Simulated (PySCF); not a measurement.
**The first ionisation energy along group 16**

Calculated with PySCF 2.14 from differences of total energies of unrestricted determinants, without spin-orbit coupling. Values in eV. The last column holds reference values (NIST; (s) semi-empirical, (t) theoretical, else measured). Unmarked ones compare directly (S terms, centres of terms, or small fine structure); those marked * lie between the lowest fine-structure levels and include a spin-orbit shift.

| element | configurations | UHF | MP2 (valence) | SCS-MP2 (valence) | CCSD (valence) | CCSD(T) (valence) | reference |
| --- | --- | --- | --- | --- | --- | --- | --- |
| O (def2-TZVP, non-relativistic) | [He] 2s2 2p4 → [He] 2s2 2p3 | 12.017 | 13.258 | 13.353 | 13.294 | 13.330 | 13.608 |
| S (def2-TZVP, non-relativistic) | [Ne] 3s2 3p4 → [Ne] 3s2 3p3 | 9.232 | 9.954 | 10.028 | 10.058 | 10.090 | 10.336 |
| Se (def2-TZVP, non-relativistic) | [Ar] 3d10 4s2 4p4 → [Ar] 3d10 4s2 4p3 | 8.587 | 9.248 | 9.313 | 9.362 | 9.390 | 9.635 |
| Te (def2-TZVP with the def2 core potential (28 electrons), ECP) | [Kr] 4d10 5s2 5p4 → [Kr] 4d10 5s2 5p3 | 7.727 | 8.317 | 8.373 | 8.439 | 8.465 | 8.749 |
| Po (def2-TZVP with the def2 core potential (60 electrons), ECP) | [Xe] 4f14 5d10 6s2 6p4 → [Xe] 4f14 5d10 6s2 6p3 | 7.259 | 7.865 | 7.922 | 7.984 | 8.010 | 8.418 * |

```json
{"method": "UHF", "elements": "4", "mean error (eV)": "-1.191", "mean absolute error (eV)": "1.191", "largest error (eV)": "-1.591"}
{"method": "MP2 (valence)", "elements": "4", "mean error (eV)": "-0.388", "mean absolute error (eV)": "0.388", "largest error (eV)": "-0.431"}
{"method": "SCS-MP2 (valence)", "elements": "4", "mean error (eV)": "-0.315", "mean absolute error (eV)": "0.315", "largest error (eV)": "-0.376"}
{"method": "CCSD (valence)", "elements": "4", "mean error (eV)": "-0.294", "mean absolute error (eV)": "0.294", "largest error (eV)": "-0.314"}
{"method": "CCSD(T) (valence)", "elements": "4", "mean error (eV)": "-0.263", "mean absolute error (eV)": "0.263", "largest error (eV)": "-0.284"}
```

For Po a determinant mixes LS terms or the coupling is close to jj, so these rows are model values.

Errors include the incompleteness of the basis and the frozen core.

"Valence" correlates the outer s and p shells and, in groups 3 to 12 and the f block, the outer d or f shell, open or full, or the next shell where the ion has no valence electron left; the wider scheme adds the next inner shell.
